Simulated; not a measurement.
`CC(O)(O)C=O` and `CC(O)O` differ in one atom or group.

PBE0-D4/def2-TZVP geometries, multiplicity 1. Each molecule was computed in one conformer, which needn't be the lowest.

```tsv
property	`CC(O)(O)C=O`
HOMO–LUMO gap (B3LYP/def2-TZVPP) / eV	5.96
HOMO energy (B3LYP/def2-TZVPP) / eV	-7.61
size of the dipole moment (ωB97M-V/def2-TZVPP) / D	0.98
size of the dipole moment (PBE/def2-TZVPP) / D	0.86
HOMO energy (PBE/def2-TZVPP) / eV	-6.23
HOMO–LUMO gap (PBE/def2-TZVPP) / eV	3.70
```

(1) Give the same properties after the change, and the shifts. (An estimate is asked.)

Results:

(1) The calculation gave: 
```csv
property,`CC(O)O`,shift
HOMO–LUMO gap (B3LYP/def2-TZVPP) / eV,8.58,2.62
HOMO energy (B3LYP/def2-TZVPP) / eV,-7.89,-0.28
size of the dipole moment (ωB97M-V/def2-TZVPP) / D,0.20,-0.78
size of the dipole moment (PBE/def2-TZVPP) / D,0.19,-0.67
HOMO energy (PBE/def2-TZVPP) / eV,-6.41,-0.18
HOMO–LUMO gap (PBE/def2-TZVPP) / eV,6.64,2.94
```

With PBE0 the HOMO falls by 0.32 eV and the LUMO rises by 2.44 eV, so the gap widens by about 2.76 eV. PBE moves the HOMO by -0.18 eV and ωB97M-V by -0.41 eV. The zero-point energy changes by -22.4 kJ/mol with -6 modes. Dipoles are sizes alone; their direction can turn.

Positive LUMOs are unbound, so they and the gaps depend on the basis.

B3LYP here is the variant with VWN-RPA as its local correlation; programs differ in this.

Wall times of runs on species here (10 to 12 atoms): PBE0-D4/def2-TZVPP single point (2 runs), 3.2 s each; B97M-V/def2-TZVPP single point (2 runs), 10 s each; PBE0-D4/def2-TZVP relaxation (2 runs), 18 to 37 s each; PBE0-D4/def2-TZVP vibrational analysis (2 runs), 2 to 2.9 min each. They ran on 2 to 4 threads of Arm Neoverse V1 or Arm Neoverse V2. The hosts were shared, so the times are rough. The program was a development build.
